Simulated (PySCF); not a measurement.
Species: C3H7P.
Z-matrix (Å and degrees, PBE0-D3(BJ)/def2-SVP geometry), rows numbered from 1:
```
C 
C   1  1.3363
P   2  1.8209  1  126.74
C   3  1.8571  2  100.46  1   117.72
H   1  1.0951  2  121.75  3    -5.34
H   1  1.0946  2  121.44  3   174.25
H   2  1.0987  1  118.75  3  -174.14
H   3  1.4290  2   97.02  1    18.06
H   4  1.0993  3  113.16  2   -48.80
H   4  1.1003  3  108.86  2  -170.69
H   4  1.1004  3  108.78  2    72.49
```

Computed, not measured: PySCF, PBE0-D3(BJ)/def2-SVP geometry optimisation, gas phase.

Masses are those of the commonest isotopes; rigid-rotor values at the optimised geometry. The values belong to one conformer with, in the numbering `[CH2:1]=[CH:2][PH:3][CH3:4]`, C1–C2–P3–C4 118°.

Give the principal moments of inertia and the rotational constants in GHz.

Ia = 38.37, Ib = 149.02, Ic = 166.07 u·Å²; 505379 MHz·u·Å²/I gives 13172, 3391 and 3043 MHz, that is A = 13.172, B = 3.3913, C = 3.0432 GHz.

Classify the top.

A near-prolate asymmetric top; Ray's κ = -0.931.

Is it planar, by Δ = Ic − Ia − Ib?

Not planar: Δ = Ic − Ia − Ib = -21.32 u·Å². For a rigid frame Δ = −2 Σ m c², so Σ m c² = 10.66 u·Å² lies off the ab plane: 7.02 from hydrogen and 3.64 from heavier atoms. The atom farthest from that plane is 1.40 Å away.

Give the coordinates in the principal-axis frame, origin at the centre of mass.

The sense of each axis is arbitrary; atoms in the order of the calculation.
```tsv
atom	mass (u)	a (Å)	b (Å)	c (Å)
C1	12.000	2.124	-0.236	-0.292
C2	12.000	1.001	-0.257	0.431
P3	30.974	-0.550	0.623	0.060
C4	12.000	-1.709	-0.811	-0.153
H5	1.008	2.178	0.275	-1.260
H6	1.008	3.039	-0.724	0.059
H7	1.008	1.005	-0.777	1.398
H8	1.008	-0.282	0.874	-1.321
H9	1.008	-1.315	-1.591	-0.821
H10	1.008	-2.666	-0.440	-0.549
H11	1.008	-1.910	-1.254	0.834
```

Where do the levels up to J = 5 lie, in K?

Above 0(0,0), as E/k:
J = 1: 1(0,1) 0.309, 1(1,1) 0.778, 1(1,0) 0.795
J = 2: 2(0,2) 0.926, 2(1,2) 1.379, 2(1,1) 1.429, 2(2,1) 2.837, 2(2,0) 2.838
J = 3: 3(0,3) 1.851, 3(1,3) 2.280, 3(1,2) 2.380, 3(2,2) 3.764, 3(2,1) 3.766, 3(3,1) 6.153, 3(3,0) 6.153
J = 4: 4(0,4) 3.082, 4(1,4) 3.481, 4(1,3) 3.648, 4(2,3) 4.999, 4(2,2) 5.005, 4(3,2) 7.389, 4(3,1) 7.389, 4(4,1) 10.733, 4(4,0) 10.733
J = 5: 5(0,5) 4.617, 5(1,5) 4.982, 5(1,4) 5.232, 5(2,4) 6.542, 5(2,3) 6.557, 5(3,3) 8.935, 5(3,2) 8.935, 5(4,2) 12.278, 5(4,1) 12.278, 5(5,1) 16.577, 5(5,0) 16.577
Those of J = 1 are B + C, A + C and A + B.

Which lines would a microwave search look for?

The dipole components are |μa| = 0.01 D, |μb| = 1.10 D, |μc| = 0.44 D. Intensities carry the squares of the components, which stand as 0.00 : 1.00 : 0.16 (a : b : c). Some lines, for components of 0.1 D or more:

| type | branch | J(Ka,Kc) | MHz | lower level (cm⁻¹) |
| --- | --- | --- | --- | --- |
| b | R | 2(0,2) ← 1(1,1) | 3079 | 0.541 |
| c | Q | 2(1,2) ← 2(0,2) | 9442 | 0.644 |
| c | Q | 1(1,1) ← 1(0,1) | 9781 | 0.215 |
| b | Q | 1(1,0) ← 1(0,1) | 10129 | 0.215 |
| b | Q | 2(1,1) ← 2(0,2) | 10486 | 0.644 |
| b | R | 1(1,1) ← 0(0,0) | 16216 | 0.000 |
| c | R | 1(1,0) ← 0(0,0) | 16564 | 0.000 |
| b | R | 2(1,2) ← 1(0,1) | 22302 | 0.215 |
| c | R | 2(1,1) ← 1(0,1) | 23346 | 0.215 |
| c | Q | 2(2,1) ← 2(1,1) | 29343 | 0.993 |
| b | Q | 2(2,0) ← 2(1,1) | 29352 | 0.993 |
| b | Q | 2(2,1) ← 2(1,2) | 30387 | 0.959 |
| b | R | 2(2,1) ← 1(1,0) | 42560 | 0.553 |
| c | R | 2(2,0) ← 1(1,0) | 42569 | 0.553 |
| c | R | 2(2,1) ← 1(1,1) | 42908 | 0.541 |
| b | R | 2(2,0) ← 1(1,1) | 42917 | 0.541 |

Estimate the classical rotational partition function at 10 K, 50 K and 500 K.

Point group C1, symmetry number σ = 1; q = (√π/σ)·√((kT/h)³/(ABC)), k/h = 20836.6 MHz/K: 457 at 10 K, 5110 at 50 K, 162000 at 500 K.

No PBE0-D3(BJ)/def2-SVP frequencies stand behind this structure, so it isn't proved a minimum. Zero-point vibration and centrifugal distortion are left out. A rigid rotor knows nothing of internal rotation, which can split or shift real lines.

The PBE0-D3(BJ)/def2-SVP geometry optimisation behind this (11 atoms in its input) took 15 s of wall time on one thread of Intel Xeon Platinum 8375C, with a peak memory of 0.39 GiB. The host was shared, so the time is rough.
